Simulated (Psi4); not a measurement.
CS, charge +2, singlet, at a GFN2-xTB geometry of the parent state (a state made from the parent by changing its charge).

Here is a job for Psi4.
```
memory 2 GB

molecule mol {
2 1
  C    -0.000000   -0.000000   -1.106358
  S     0.000000    0.000000    0.414884
}

set basis 6-31g*
set reference rks

energy('b3lyp')
print_variables()
```

**Question.** Estimate the nuclear repulsion energy that B3LYP/6-31G* (Psi4) returns for this input.

**Answer.** 33.3944 Eh

**Question.** Predict the number of basis functions from B3LYP/6-31G*.

**Answer.** 34

**Question.** What is the computed total energy (B3LYP/6-31G*)?

**Answer.** -434.9534 Eh
